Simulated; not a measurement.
We consider HgO (Pnma, No. 62), described by PBE0 (plane waves, PAW).

Run with plane-wave cutoff 460 eV, 4×4×6 k mesh (along the axes of the cell as run), Fermi–Dirac smearing 0.01 eV, scalar-relativistic PAW data made under PBE.

Cell (relaxed with PBEsol):

```xyz
8
Lattice="6.6139 0.0000 0.0000 0.0000 5.5560 0.0000 0.0000 0.0000 3.5807" Properties=species:S:1:pos:R:3 pbc="T T T"
Hg     4.0672     4.1670     2.6753
Hg     2.5466     1.3890     0.9053
Hg     5.8536     1.3890     0.8850
Hg     0.7603     4.1670     2.6957
O      5.7107     4.1670     0.2760
O      0.9031     1.3890     3.3047
O      4.2101     1.3890     2.0663
O      2.4038     4.1670     1.5143
```

### Question
Predict the band gap, smallest direct gap on the k points sampled and direct gap at Γ.

### Answer

- band gap = 3.24 eV
- smallest direct gap on the k points sampled = 3.79 eV
- direct gap at Γ = 4.01 eV

Note: cell and atoms aren't relaxed at this level (largest force component 0.16 eV/Å, pressure 1.2 GPa); the cell has widely spaced layers and the level no dispersion term, so their spacing and the moduli can rest on weak binding.

Spin–orbit coupling is not included.
